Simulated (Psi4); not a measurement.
# SiO (SMILES O=[Si]): r2SCAN/def2-TZVPPD

Aim: the vertical ionisation energy of SiO at r2SCAN/def2-TZVPPD, from 2 runs. 

Program for the calculation: Psi4 1.11.

1 further run of the same task is left out (it didn't finish).

## 1. The structure to begin with

The species is SiO (2 atoms), meant as a singlet with charge 0. As SMILES, `O=[Si]`. The coordinates come from a PBE0-D4/def2-TZVP relaxation.

Bond lengths: O1–Si2 1.509 Å.

## 2. The energy at r2SCAN/def2-TZVPPD

File osi.xyz:

```xyz
2
OSi
O     -0.640700     0.231500    -0.324000
Si     0.640700    -0.231500     0.324000
```

File osi.py:

```python
import psi4

psi4.set_memory(1600000000)
psi4.set_num_threads(1)
psi4.core.set_output_file('run.log', False)

with open('osi.xyz') as f:
    atoms = ''.join(f.readlines()[2:])
geom = psi4.geometry('0 1\n' + atoms + 'symmetry c1')

psi4.set_options({
    'basis': 'def2-TZVPPD',
    'puream': True,
    'e_convergence': 1e-09,
    'd_convergence': 1e-08,
    'scf_type': 'pk',
    'dft_radial_points': 99,
    'dft_spherical_points': 590,
})

e_tot = psi4.energy('r2scan')
print(f'r2scan energy: {e_tot:.10f} Eh')
```

Command:

```sh
$ python osi.py
```

run.log:

```text
[...]
  Running in c1 symmetry.
[...]
  Nuclear repulsion =   39.283332351226669
[...]
  Multiplicity = 1
[...]
  Nalpha       = 11
  Nbeta        = 11
[...]
    Number of basis functions: 88
[...]
   @RKS iter   1:  -364.35227851279006   -1.85681e-01   1.07027e-02 ADIIS/DIIS
[...]
   @RKS iter  11:  -364.69933885603587   -1.47224e-11   3.01906e-09 DIIS
[...]
    Orbital Energies [Eh]
    ---------------------
    Doubly Occupied:
       1A    -65.856299     2A    -18.944953     3A     -5.234843
       4A     -3.578487     5A     -3.578487     6A     -3.570859
       7A     -0.910559     8A     -0.407787     9A     -0.310280
      10A     -0.310280    11A     -0.284841
[...]
  @RKS Final Energy:  -364.69933885603587
   => Energetics <=
    Nuclear Repulsion Energy =             39.2833323512266688
    One-Electron Energy =                -583.1948383181365898
    Two-Electron Energy =                 208.6100672594142793
    DFT Exchange-Correlation Energy =     -29.3979001485402733
    Empirical Dispersion Energy =           0.0000000000000000
    VV10 Nonlocal Energy =                  0.0000000000000000
    Total Energy =                       -364.6993388560358653
[...]
 Multipole Moments:
 ------------------------------------------------------------------------------------
     Multipole            Electronic (a.u.)      Nuclear  (a.u.)        Total (a.u.)
 ------------------------------------------------------------------------------------
 L = 1.  Multiply by 2.5417464519 to convert [e a0] to [Debye]
 Dipole X            :         -0.0000000            0.0000000           -0.0000000
 Dipole Y            :          0.0000000            0.0000000            0.0000000
 Dipole Z            :          1.1486578            0.0073522            1.1560100
 Magnitude           :                                                    1.1560100
[...]
```

The script printed:

```text
r2scan energy: -364.6993388560 Eh
```

It took 14 s on 1 thread of AMD EPYC 7R43 (Zen 3), shared host; peak memory 0.97 GiB.

## 3. The doublet cation at the same level

File input.json:

```json
{
 "schema_name": "qcschema_input",
 "schema_version": 1,
 "molecule": {
  "schema_name": "qcschema_molecule",
  "schema_version": 2,
  "symbols": ["O", "Si"],
  "geometry": [-1.21074753, 0.4374716, -0.61227126, 1.21074753, -0.4374716, 0.61227126],
  "molecular_charge": 1,
  "molecular_multiplicity": 2,
  "fix_symmetry": "c1",
  "fix_com": true,
  "fix_orientation": true
 },
 "driver": "energy",
 "model": {
  "method": "r2scan",
  "basis": "def2-TZVPPD"
 },
 "keywords": {
  "reference": "uks",
  "puream": true,
  "e_convergence": 1e-09,
  "d_convergence": 1e-08,
  "scf_type": "pk",
  "dft_radial_points": 99,
  "dft_spherical_points": 590,
  "maxiter": 200
 }
}
```

Command:

```sh
$ psi4 --qcschema input.json -n 1 --memory 1600MB
```

stdout:

```text
[...]
  Running in c1 symmetry.
[...]
  Nuclear repulsion =   39.283332356482084
[...]
  Multiplicity = 2
[...]
  Nalpha       = 11
  Nbeta        = 10
[...]
    Number of basis functions: 88
[...]
   @UKS iter   1:  -363.91251597498615    2.54084e-01   1.03323e-02 ADIIS/DIIS
[...]
   @UKS iter  14:  -364.28259756697486   -6.82121e-13   7.27455e-09 DIIS
[...]
   @S^2 Observed:                7.616104571E-01
[...]
    Orbital Energies [Eh]
    ---------------------
    Alpha Occupied:
       1A    -66.236711     2A    -19.296485     3A     -5.605755
       4A     -3.948292     5A     -3.948292     6A     -3.947375
       7A     -1.252126     8A     -0.750782     9A     -0.634234
      10A     -0.621434    11A     -0.621434
    Alpha Virtual:
      12A     -0.395150    13A     -0.395150    14A     -0.255697
      15A     -0.106365    16A     -0.099265    17A     -0.099265
      18A     -0.050527    19A     -0.050527    20A     -0.042674
      21A     -0.021711    22A     -0.021711    23A      0.039512
      24A      0.063947    25A      0.095105    26A      0.095105
[...]
  @UKS Final Energy:  -364.28259756697486
   => Energetics <=
    Nuclear Repulsion Energy =             39.2833323564820844
    One-Electron Energy =                -575.5939627734037458
    Two-Electron Energy =                 201.1237787953200495
    DFT Exchange-Correlation Energy =     -29.0957459453732881
    Empirical Dispersion Energy =           0.0000000000000000
    VV10 Nonlocal Energy =                  0.0000000000000000
    Total Energy =                       -364.2825975669748573
[...]
 Multipole Moments:
 ------------------------------------------------------------------------------------
     Multipole            Electronic (a.u.)      Nuclear  (a.u.)        Total (a.u.)
 ------------------------------------------------------------------------------------
 L = 1.  Multiply by 2.5417464519 to convert [e a0] to [Debye]
 Dipole X            :         -5.4508532            7.2644852            1.8136320
 Dipole Y            :          1.9695216           -2.6248296           -0.6553080
 Dipole Z            :         -2.7564795            3.6736276            0.9171481
 Magnitude           :                                                    2.1353805
[...]
```

The result, in JSON:

```text
{
 "driver": "energy",
 "model": {
  "method": "r2scan",
  "basis": "def2-TZVPPD"
 },
 "success": true,
 "return_result": -364.28259756697486,
 "properties": {
  "calcinfo_nbasis": 88,
  "calcinfo_nmo": 88,
  "calcinfo_nalpha": 11,
  "calcinfo_nbeta": 10,
  "calcinfo_natom": 2,
  "nuclear_repulsion_energy": 39.283332356482084,
  "return_energy": -364.28259756697486,
  "scf_one_electron_energy": -575.5939627734037,
  "scf_two_electron_energy": 201.12377879532005,
  "scf_xc_energy": -29.095745945373288,
  "scf_dipole_moment": [1.8136319915890393, -0.6553079556581309, 0.9171480557158702],
  "scf_total_energy": -364.28259756697486,
  "scf_iterations": 14
 }
}
```

Run time: 26 s. Hardware: 1 thread of AMD EPYC 7R43 (Zen 3), shared host; peak memory 0.97 GiB.

## 4. What came out

Level: r2SCAN/def2-TZVPPD.

```
                                          quantity          value
                         singlet SiO: total energy  -364.69934 Eh
                        singlet SiO: dipole moment         2.94 D
                          singlet SiO: HOMO energy       -7.75 eV
                          singlet SiO: LUMO energy       -2.70 eV
                        singlet SiO: HOMO–LUMO gap        5.05 eV
                      doublet cation: total energy  -364.28260 Eh
doublet cation: HOMO energy (highest over α and β)      -16.60 eV
 doublet cation: LUMO energy (lowest over α and β)      -14.85 eV
                              doublet cation: ⟨S²⟩          0.762
vertical ionisation energy (to the doublet cation)      11.340 eV
```

In words: Removing an electron at fixed nuclei costs 11.34 eV (262 kcal/mol). −ε(HOMO) before ionisation, 7.75 eV, is 3.59 eV below this ionisation energy.
